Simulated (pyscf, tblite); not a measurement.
# Routes from H₃C–Al(CH₃)–F + H atom (H•)

Candidate steps break at most two bonds and form at most two. Each was searched with GFN2-xTB (tblite) first. Optimised with ωB97X-D3(BJ)/def2-SVP in PySCF. Energies: ωB97M-D3(BJ)/def2-TZVP, kcal/mol, from the separated reactants, doublet surface; ΔG‡ with ideal gas, 1 atm, RRHO with modes under 100 cm⁻¹ raised to 100, one conformer, R ln 2 for chiral ones without a mode under 150 cm⁻¹.

| products | type | ΔE‡ | ΔE | ΔG‡ 298 K | ΔG‡ 900 K | ν‡ (cm⁻¹) |
|---|---|---|---|---|---|---|
| CH₄ + [H₃C–Al–F]• | substitution at C | 23.7 | -24.2 | 31.3 | 45.9 | 1712i |
| [H₃C–Al–CH₃]• + HF | atom transfer | 35.9 | +25.6 | 41.8 | 55.1 | 2790i |

Row 2: On the product side the descent ends in an adduct with a Al–F contact, 5.6 kcal/mol under the separated species and 20.2 kcal/mol under the saddle at ωB97X-D3(BJ)/def2-TZVP. 

Candidates for which no direct saddle was found, with how the search ended (this doesn't prove that none exists):
- •H₂C–Al(CH₃)–F + H₂: saddle found joins the same species on both sides
- •H₂C–AlH–CH₃ + HF: saddle found joins the same species on both sides

Plain bond fissions and candidates not yet searched are not listed, and one of them may be faster. Each barrier is that of the saddle found; lower ones may exist.
